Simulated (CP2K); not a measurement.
# PBE/def2-SVPD run of C3H6 (cyclopropane), part 2 of 2

CP2K 2026.2.

## (3) The distorted shape

The input, molecule.xyz:

```xyz
9

C     -0.547326     0.221384    -0.433433
C      0.702674     0.671684     0.256467
C     -0.214126    -0.302216     0.928967
H     -1.362826     0.928284    -0.521233
H     -0.419800    -0.654400    -1.528000
H      0.736674     1.684784     0.637467
H      1.650374     0.304084    -0.116533
H      0.110574    -1.331816     1.012867
H     -0.803126     0.048684     1.767067
```

The input, molecule.inp:

```
&FORCE_EVAL
   METHOD QS
   &DFT
      BASIS_SET_FILE_NAME ./def2_svpd.basis
      POTENTIAL_FILE_NAME POTENTIAL
      CHARGE 0
      MULTIPLICITY 1
      # Quickstep
      &QS
         METHOD GAPW
         EPS_DEFAULT 1.0E-10
      &END QS
      &MGRID
         CUTOFF 280
         REL_CUTOFF 50
         NGRIDS 4
      &END MGRID
      &POISSON
         PERIODIC NONE
         POISSON_SOLVER WAVELET
      &END POISSON
      # self-consistent field
      &SCF
         SCF_GUESS ATOMIC
         EPS_SCF 1.0E-06
         MAX_SCF 30
         &OT ON
            MINIMIZER DIIS
            PRECONDITIONER FULL_ALL
         &END OT
         &OUTER_SCF
            EPS_SCF 1.0E-06
            MAX_SCF 5
         &END OUTER_SCF
      &END SCF
      &XC
         &XC_FUNCTIONAL
            &GGA_X_PBE
            &END GGA_X_PBE
            &GGA_C_PBE
            &END GGA_C_PBE
         &END XC_FUNCTIONAL
      &END XC
      # extra output
      &PRINT
         &MOMENTS
            PERIODIC F
            REFERENCE COM
            MAX_MOMENT 1
         &END MOMENTS
         &MO_CUBES
            NLUMO 5
            NHOMO -1
            WRITE_CUBE F
         &END MO_CUBES
         &LOWDIN ON
         &END LOWDIN
         &HIRSHFELD OFF
         &END HIRSHFELD
      &END PRINT
   &END DFT
   &SUBSYS
      &CELL
         ABC [angstrom] 14.9 14.9 14.9
         PERIODIC NONE
      &END CELL
      &TOPOLOGY
         COORD_FILE_NAME molecule.xyz
         COORD_FILE_FORMAT XYZ
         &CENTER_COORDINATES
         &END CENTER_COORDINATES
      &END TOPOLOGY
      &KIND C
         BASIS_SET def2-SVPD
         POTENTIAL ALL
         LEBEDEV_GRID 194
         RADIAL_GRID 100
      &END KIND
      &KIND H
         BASIS_SET def2-SVPD
         POTENTIAL ALL
         LEBEDEV_GRID 194
         RADIAL_GRID 100
      &END KIND
   &END SUBSYS
&END FORCE_EVAL

&GLOBAL
   PROJECT molecule
   RUN_TYPE ENERGY
   PRINT_LEVEL MEDIUM
&END GLOBAL
```

Started as:

```bash
$ OMP_NUM_THREADS=1 cp2k.psmp -i molecule.inp -o molecule.out
```

Standard output:

```text
CP2K| version string:                                       CP2K version 2026.2
 CP2K| Input file name                                              molecule.inp

 GLOBAL| Basis set file name                                   ./def2_svpd.basis
 GLOBAL| Potential file name                                           POTENTIAL
 GLOBAL| Coordinate file name                                       molecule.xyz
 GLOBAL| Method name                                                        CP2K
 GLOBAL| Project name                                                   molecule
 GLOBAL| Run type                                                         ENERGY
 GLOBAL| FFT library                                                       FFTW3
 GLOBAL| Diagonalization library                                       ScaLAPACK
 GLOBAL| Global print level                                               MEDIUM
 GLOBAL| Total number of message passing processes                             1
 GLOBAL| Number of threads for this process                                    1
 GLOBAL| CPU model name                                                  UNKNOWN

 CELL| Volume [angstrom^3]:                                          3307.949000
 CELL| Vector a [angstrom]:      14.900     0.000     0.000   |a| =    14.900000
 CELL| Vector b [angstrom]:       0.000    14.900     0.000   |b| =    14.900000
 CELL| Vector c [angstrom]:       0.000     0.000    14.900   |c| =    14.900000
 CELL| Angle (b,c), alpha [degree]:                                    90.000000
 CELL| Angle (a,c), beta  [degree]:                                    90.000000
 CELL| Angle (a,b), gamma [degree]:                                    90.000000
 CELL| Numerically orthorhombic:                                             YES
 CELL| Periodicity                                                          NONE

 GENERATE|  Preliminary Number of Bonds generated:                             0
 GENERATE|  Achieved consistency in connectivity generation.

 DFT| Spin restricted Kohn-Sham (RKS) calculation                            RKS
 DFT| Multiplicity                                                             1
 DFT| Number of spin states                                                    1
 DFT| Charge                                                                   0
 DFT| Self-interaction correction (SIC)                                       NO
 DFT| Cutoffs: density                                              1.000000E-10
 DFT|          gradient                                             1.000000E-10
 DFT|          tau                                                  1.000000E-10
 DFT|          cutoff_smoothing_range                               0.000000E+00
 DFT| XC density smoothing                                                  NONE
 DFT| XC derivatives                                                          PW

 FUNCTIONAL| GGA_X_PBE:
 FUNCTIONAL| {scale=1.000, spin-unpolarized}
 FUNCTIONAL| GGA_C_PBE:
 FUNCTIONAL| {scale=1.000, spin-unpolarized}

 QS| Method:                                                                GAPW
 QS| Density plane wave grid type                        NON-SPHERICAL FULLSPACE
 QS| Number of grid levels:                                                    4
 QS| Density cutoff [a.u.]:                                                140.0
 QS| Multi grid cutoff [a.u.]: 1) grid level                               140.0
 QS|                           2) grid level                                46.7
 QS|                           3) grid level                                15.6
 QS|                           4) grid level                                 5.2
 QS| Grid level progression factor:                                          3.0
 QS| Relative density cutoff [a.u.]:                                        25.0
 QS| Interaction thresholds: eps_pgf_orb:                                1.0E-05
 QS|                         eps_filter_matrix:                          0.0E+00
 QS|                         eps_core_charge:                            1.0E-12
 QS|                         eps_rho_gspace:                             1.0E-10
 QS|                         eps_rho_rspace:                             1.0E-10
 QS|                         eps_gvg_rspace:                             1.0E-05
 QS|                         eps_ppl:                                    1.0E-02
 QS|                         eps_ppnl:                                   1.0E-07
 QS| GAPW|      One center basis from orbital basis primitives
 QS| GAPW|                   eps_fit:                                    1.0E-04
 QS| GAPW|                   eps_iso:                                    1.0E-12
 QS| GAPW|                   eps_svd:                                    1.0E-08
 QS| GAPW|                   eps_cpc:                                    1.0E-10
 QS| GAPW|   atom-r-grid: quadrature:                                     GC_LOG
 QS| GAPW|      atom-s-grid:  max l :                                          4
 QS| GAPW|      max_l_rho0 :                                                   2

 ATOMIC KIND INFORMATION

  1. Atomic kind: C                                     Number of atoms:       3

     Orbital Basis Set                                                 def2-SVPD

       Number of orbital shell sets:                                           8
[... 140 lines left out ...]
  ----------------------------------- OT ---------------------------------------
  Minimizer      : DIIS                : direct inversion
                                         in the iterative subspace
                                         using   7 DIIS vectors
                                         safer DIIS on
  Preconditioner : FULL_ALL            : diagonalization, state selective
  Precond_solver : DEFAULT
  stepsize       :    0.15000000                  energy_gap     :    0.08000000
  eps_taylor     :   0.10000E-15                  max_taylor     :             4
  ----------------------------------- OT ---------------------------------------

  Step     Update method      Time    Convergence         Total energy    Change
  ------------------------------------------------------------------------------
     1 OT DIIS     0.15E+00    2.9     0.19673674      -111.6163079575 -1.12E+02
     2 OT DIIS     0.15E+00    2.3     0.07843989      -116.3518147477 -4.74E+00
     3 OT DIIS     0.15E+00    2.3     0.03765952      -117.1734564856 -8.22E-01
[... 18 lines of this table left out ...]
    22 OT DIIS     0.15E+00    2.3     0.00000076      -117.6135065662 -6.39E-10

  *** SCF run converged in    22 steps ***

  Electronic density on regular grids:        -18.9971410979        5.0028589021
  Core density on regular grids:               24.0000000000        0.0000000000
  Hard and soft densities (Lebedev):          -81.1714289586      -76.1685701546
  Total Rho_soft + Rho1_hard - Rho1_soft      -23.9999999019
  Total charge density (r-space):               0.0000000981
  Total Rho_soft + Rho0_soft (g-space):         0.0000000337

  Overlap energy of the core charge distribution:               0.00000565248780
  Self energy of the core charge distribution:                -95.80108361036999
  Core Hamiltonian energy:                                    -18.97527133819713
  Hartree energy:                                              39.12752110338422
  Exchange-correlation energy:                                 -8.13868302072754

  GAPW| Exc from hard and soft atomic rho1:                   -10.09343019595833
  GAPW| local Eh = 1 center integrals:                        -23.73256515680035

  Total energy:                                              -117.61350656618131

  outer SCF iter =    1 RMS gradient =   0.76E-06 energy =       -117.6135065662
  outer SCF loop converged in   1 iterations or   22 steps

 !-----------------------------------------------------------------------------!
                     Mulliken Population Analysis

 #  Atom  Element  Kind  Atomic population                           Net charge
       1     C        1          5.954504                              0.045496
       2     C        1          5.531244                              0.468756
       3     C        1          5.531231                              0.468769
[... 5 lines of this table left out ...]
       9     H        2          1.230442                             -0.230442
 # Total charge                             24.000000                  0.000000

 !-----------------------------------------------------------------------------!

 LOWDIN POPULATION ANALYSIS

 #  Atom  Element  Kind  Atomic population                           Net charge
       1     C        1          6.070853                             -0.070853
       2     C        1          6.039025                             -0.039025
       3     C        1          6.039014                             -0.039014
[... 5 lines of this table left out ...]
       9     H        2          0.991705                              0.008295
 # Total charge                             24.000000                  0.000000

 ELECTRIC/MAGNETIC MOMENTS
  Reference Point [Bohr]             13.77107339     14.10798880     14.31484275
  Charges
    Electronic=    -24.00000000    Core=    24.00000000    Total=     0.00000000
  Dipoles are based on the traditional operator.
  Dipole moment [Debye]
    X=  0.5938681E-01 Y=  0.1244312E+00 Z=  0.2611738E+00  Total=      0.2953332

  Eigenvalues of the occupied subspace spin            1
 ---------------------------------------------
      -9.92248510     -9.89929077     -9.89920483     -0.77804869
      -0.53320414     -0.51713779     -0.44192217     -0.41384417
      -0.32014123     -0.29802080     -0.26407408     -0.26078381
 Fermi Energy [eV] :   -7.096288

  Using OT eigensolver for additional unoccupied orbitals spin            1
  Lowest Eigenvalues of the unoccupied subspace spin            1
 -----------------------------------------------------
 WARNING : did not converge in ot_eigensolver
 number of iterations          299  exceeded maximum
 current gradient / target gradient   5.5355318487257529E-004  /    1.0000000000000001E-005
      -0.00738077      0.02386371      0.04148735      0.04231759
       0.09757107

 HOMO - LUMO gap [eV] :    6.895447

 ENERGY| Total FORCE_EVAL ( QS ) energy [hartree]           -117.613506566181314

 MEMORY| Estimated peak process memory [MiB]                                1194

 -------------------------------------------------------------------------------
 ----                             MULTIGRID INFO                            ----
 -------------------------------------------------------------------------------
 count for grid        1:           1812          cutoff [a.u.]          140.00
 count for grid        2:            802          cutoff [a.u.]           46.67
 count for grid        3:            734          cutoff [a.u.]           15.56
 count for grid        4:            126          cutoff [a.u.]            5.19
 total gridlevel count  :           3474

 -------------------------------------------------------------------------------
 -                                                                             -
 -                                T I M I N G                                  -
 -                                                                             -
 -------------------------------------------------------------------------------
 SUBROUTINE                       CALLS  ASD         SELF TIME        TOTAL TIME
                                MAXIMUM       AVERAGE  MAXIMUM  AVERAGE  MAXIMUM
 CP2K                                 1  1.0    0.104    0.104   54.822   54.822
 qs_energies                          1  2.0    0.000    0.000   53.972   53.972
 scf_env_do_scf                       1  3.0    0.000    0.000   52.608   52.608
 scf_env_do_scf_inner_loop           22  4.0    0.001    0.001   49.754   49.754
 qs_ks_update_qs_env                 23  5.0    0.000    0.000   46.814   46.814
 rebuild_ks_matrix                   22  6.0    0.000    0.000   46.813   46.813
 qs_ks_build_kohn_sham_matrix        22  7.0    0.003    0.003   46.813   46.813
 fft_wrap_pw1pw2                    445 10.1    0.007    0.007   29.351   29.351
 fft_wrap_pw1pw2_140                310 11.4    3.466    3.466   28.447   28.447
 qs_vxc_create                       22  8.0    0.000    0.000   20.577   20.577
 xc_vxc_pw_create                    22  9.0    0.338    0.338   20.576   20.576
 fft3d_s                            446 12.1   14.697   14.697   14.704   14.704
 pw_poisson_solve                    22  8.0    0.806    0.806   13.494   13.494
 xc_pw_derive                       132 11.0    0.001    0.001   13.162   13.162
 xc_rho_set_and_dset_create          22 10.0    0.226    0.226   10.636   10.636
 -------------------------------------------------------------------------------

 -------------------------------------------------------------------------------
```

It took 55 s on 1 thread of Arm Neoverse V2, shared host; peak memory 1.3 GiB.

## (4) Outcome

This closing draws on all 2 parts.

At PBE/def2-SVPD:

| quantity | value |
| --- | --- |
| first shape: total energy | -117.64677 Eh |
| first shape: dipole moment | 0.00 D |
| first shape: HOMO energy | -7.12 eV |
| first shape: LUMO energy | 0.43 eV |
| first shape: HOMO–LUMO gap | 7.55 eV |
| distorted shape: total energy | -117.61351 Eh |
| distorted shape: dipole moment | 0.30 D |
| distorted shape: HOMO energy | -7.10 eV |
| distorted shape: LUMO energy | -0.20 eV |
| distorted shape: HOMO–LUMO gap | 6.90 eV |
| energy change with the C1–H5 bond stretched from 1.083 to 1.408 Å | 0.905 eV |

In words: With the C1–H5 bond stretched from 1.083 to 1.408 Å the energy rises by 0.91 eV (87.3 kJ/mol). The first shape isn't relaxed at this level, so the change isn't measured from a minimum.
